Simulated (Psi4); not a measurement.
# BF2 (SMILES F[B]F): U-wB97M-D3(BJ)/6-311G (density fitting)

What is the vertical ionisation energy of BF2 at U-wB97M-D3(BJ)/6-311G (density fitting)? 

Program for the calculation: Psi4 1.11.

4 further runs of the same task are left out: 3 that didn't finish, 1 set aside as unsound or not needed.

## 1. The structure to begin with

BF2: 3 atoms, total charge 0, spin state doublet. SMILES: `F[B]F`. Geometry: relaxed at PBE0-D4/def2-TZVP.

Bond lengths: F1–B2 1.306 Å, B2–F3 1.306 Å. Angles: F1–B2–F3 121.1°.

## 2. The charge distribution at U-wB97M-D3(BJ)/6-311G (density fitting)

Input file run.py:

```python
import psi4

psi4.set_memory('1600 MB')
psi4.set_num_threads(1)
psi4.core.set_output_file('bf2.out', False)

molecule = psi4.geometry("""
0 2
F      0.96961847    -1.97344099     0.30235618
B      0.52723359     0.45447913     0.34260735
F     -1.51726111     1.39631863    -0.67009688
units bohr
no_reorient
no_com
""")

psi4.set_options({
    'reference': 'uks',
})

result, w = psi4.energy("wb97m-d3bj/6-311G", return_wfn=True)
psi4.oeprop(w, "QUADRUPOLE", "MULTIPOLE(3)", "MULLIKEN_CHARGES", "MAYER_INDICES", title="WB97M-D3BJ")
print(f'wb97m-d3bj/6-311G energy: {result:.10f} Eh')
for k, v in sorted(psi4.core.scalar_variables().items()):
    print(f'{k:45s} {v:18.10f}')
```

Started as:

```bash
$ python run.py
```

bf2.out:

```text
[...]
  Running in c1 symmetry.
[...]
  Nuclear repulsion =   55.302284354231013
[...]
  Multiplicity = 2
[...]
  Nalpha       = 12
  Nbeta        = 11
[...]
    Number of basis functions: 39
[...]
   @DF-UKS iter   1:  -224.55535911619731   -5.30302e-01   1.14313e-02 DIIS/ADIIS
[...]
   @DF-UKS iter   8:  -224.61848981567633   -2.77041e-09   9.68275e-07 DIIS
[...]
   @S^2 Observed:                7.513162432E-01
[...]
    Orbital Energies [Eh]
    ---------------------
    Alpha Occupied:
       1A    -24.953701     2A    -24.953686     3A     -7.070564
       4A     -1.423829     5A     -1.395433     6A     -0.724885
       7A     -0.679900     8A     -0.640708     9A     -0.638278
      10A     -0.575893    11A     -0.567779    12A     -0.347583
    Alpha Virtual:
      13A      0.049123    14A      0.192091    15A      0.207002
      16A      0.307071    17A      0.311430    18A      0.526084
      19A      0.535158    20A      1.000094    21A      1.047795
      22A      1.072867    23A      1.134605    24A      1.143296
      25A      1.254268    26A      1.588212    27A      1.662765
[...]
  @DF-UKS Final Energy:  -224.61848981567633
   => Energetics <=
    Nuclear Repulsion Energy =             55.3022843542310127
    One-Electron Energy =                -420.7483601899252790
    Two-Electron Energy =                 159.1454321236302007
    DFT Exchange-Correlation Energy =     -18.3166845321998082
    Empirical Dispersion Energy =          -0.0011615714124476
    VV10 Nonlocal Energy =                  0.0000000000000000
    Total Energy =                       -224.6184898156763268
[...]
 Multipole Moments:
 ------------------------------------------------------------------------------------
     Multipole            Electronic (a.u.)      Nuclear  (a.u.)        Total (a.u.)
 ------------------------------------------------------------------------------------
 L = 1.  Multiply by 2.5417464519 to convert [e a0] to [Debye]
 Dipole X            :          2.4305688           -2.2926158            0.1379530
 Dipole Y            :          3.0495612           -2.9217056            0.1278556
 Dipole Z            :          1.6872841           -1.5966296            0.0906545
 Magnitude           :                                                    0.2087973
 L = 2.  Multiply by 1.3450342976 to convert [e a0^2] to [Debye ang]
 Quadrupole XX       :        -42.7893984           30.5700476          -12.2193508
 Quadrupole XY       :         36.0327827          -35.0904998            0.9422829
[...]
  Mulliken Charges: (a.u.)
   Center  Symbol    Alpha    Beta     Spin     Total
       1     F     4.66100  4.64687  0.01413 -0.30788
       2     B     2.67797  1.70625  0.97173  0.61578
       3     F     4.66102  4.64688  0.01414 -0.30791
   Total alpha = 12.00000, Total beta = 11.00000, Total charge =  0.00000
  Mayer Bond Indices:
  Total Bond Index:
  Irrep: 1 Size: 3 x 3
[...]
```

The script printed:

```text
wb97m-d3bj/6-311G energy: -224.6184898157 Eh
CURRENT ENERGY                                   -224.6184898157
CURRENT REFERENCE ENERGY                         -224.6184898157
DD SOLVATION ENERGY                                 0.0000000000
DFT FUNCTIONAL TOTAL ENERGY                      -224.6173282443
DFT TOTAL ENERGY                                 -224.6184898157
DFT VV10 ENERGY                                     0.0000000000
DFT XC ENERGY                                     -18.3166845322
DISPERSION CORRECTION ENERGY                       -0.0011615714
GRID ELECTRONS ALPHA                               12.0000018654
GRID ELECTRONS BETA                                11.0000018533
GRID ELECTRONS TOTAL                               23.0000037187
NUCLEAR REPULSION ENERGY                           55.3022843542
ONE-ELECTRON ENERGY                              -420.7483601899
PCM POLARIZATION ENERGY                             0.0000000000
PE ENERGY                                           0.0000000000
SCF ITERATION ENERGY                             -224.6184898157
SCF ITERATIONS                                      8.0000000000
SCF TOTAL ENERGY                                 -224.6184898157
TWO-ELECTRON ENERGY                               159.1454321236
WB97M-D3BJ DISPERSION CORRECTION ENERGY            -0.0011615714
XC GRID RADIAL POINTS                              75.0000000000
XC GRID SPHERICAL POINTS                          302.0000000000
XC GRID TOTAL POINTS                            65677.0000000000
```

It took 3.9 s on 1 thread of Intel Xeon 6975P-C (Granite Rapids), shared host; peak memory 0.37 GiB.

Atomic charges (e):

```csv
atom,Mulliken
F1,-0.308
B2,+0.616
F3,-0.308
```

## 3. The singlet cation

Input file input.in:

```
memory 1600 MB

molecule m {
  1 1
  F      0.513100    -1.044300     0.160000
  B      0.279000     0.240500     0.181300
  F     -0.802900     0.738900    -0.354600
  units angstrom
  no_reorient
  no_com
}

set globals {
  reference uks
}

e_tot, wfn = energy("wb97m-d3bj/6-311G", return_wfn=True)
oeprop(wfn, "QUADRUPOLE", "MULTIPOLE(3)", "MULLIKEN_CHARGES", "MAYER_INDICES", title="WB97M-D3BJ")
```

Started as:

```bash
$ psi4 input.in input.out -n 1
```

input.out (excerpt; [...] marks lines left out):

```text
[...]
  Running in c1 symmetry.
[...]
  Nuclear repulsion =   55.302284297814481
[...]
  Multiplicity = 1
[...]
  Nalpha       = 11
  Nbeta        = 11
[...]
    Number of basis functions: 39
[...]
   @DF-UKS iter   1:  -224.11907011698756   -9.40125e-02   1.22609e-02 DIIS/ADIIS
[...]
   @DF-UKS iter   9:  -224.23193946292051   -1.08943e-09   9.21008e-08 DIIS
[...]
   @S^2 Observed:                3.907985047E-14
[...]
  @DF-UKS Final Energy:  -224.23193946292051
   => Energetics <=
    Nuclear Repulsion Energy =             55.3022842978144809
    One-Electron Energy =                -412.8472154659145872
    Two-Electron Energy =                 151.4146304496281061
    DFT Exchange-Correlation Energy =     -18.1004771730365555
    Empirical Dispersion Energy =          -0.0011615714119564
    VV10 Nonlocal Energy =                  0.0000000000000000
    Total Energy =                       -224.2319394629205078
[...]
 Multipole Moments:
 ------------------------------------------------------------------------------------
     Multipole            Electronic (a.u.)      Nuclear  (a.u.)        Total (a.u.)
 ------------------------------------------------------------------------------------
 L = 1.  Multiply by 2.5417464519 to convert [e a0] to [Debye]
 Dipole X            :          3.1454560           -2.2926157            0.8528403
 Dipole Y            :          3.6781666           -2.9217056            0.7564610
 Dipole Z            :          2.1532305           -1.5966296            0.5566009
 Magnitude           :                                                    1.2686112
 L = 2.  Multiply by 1.3450342976 to convert [e a0^2] to [Debye ang]
 Quadrupole XX       :        -39.2874969           30.5700475           -8.7174493
 Quadrupole XY       :         36.2931385          -35.0904999            1.2026386
[...]
  Mulliken Charges: (a.u.)
   Center  Symbol    Alpha    Beta     Spin     Total
       1     F     4.55533  4.55533 -0.00000 -0.11066
       2     B     1.88933  1.88933 -0.00000  1.22134
       3     F     4.55534  4.55534 -0.00000 -0.11068
   Total alpha = 11.00000, Total beta = 11.00000, Total charge =  1.00000
  Mayer Bond Indices:
  Total Bond Index:
  Irrep: 1 Size: 3 x 3
[...]
```

It took 4.2 s on 1 thread of Intel Xeon 6975P-C (Granite Rapids), shared host; peak memory 0.37 GiB.

Atomic charges (e):

```csv
atom,Mulliken
F1,-0.111
B2,+1.221
F3,-0.111
```

## 4. What came out

At U-wB97M-D3(BJ)/6-311G (density fitting):

```
                                          quantity          value
                         doublet BF2: total energy  -224.61849 Eh
                        doublet BF2: dipole moment         0.53 D
   doublet BF2: HOMO energy (highest over α and β)       -9.46 eV
    doublet BF2: LUMO energy (lowest over α and β)       -0.75 eV
                    doublet BF2: dispersion energy   -3.05 kJ/mol
                                 doublet BF2: ⟨S²⟩          0.751
                      singlet cation: total energy  -224.23194 Eh
                       singlet cation: HOMO energy      -24.14 eV
                       singlet cation: LUMO energy      -11.47 eV
                     singlet cation: HOMO–LUMO gap       12.66 eV
                 singlet cation: dispersion energy   -3.05 kJ/mol
vertical ionisation energy (to the singlet cation)      10.519 eV
```

The vertical ionisation energy comes to 10.52 eV (243 kcal/mol). Mulliken charges (singlet cation) run from -0.11 on F3 to +1.22 on B2.
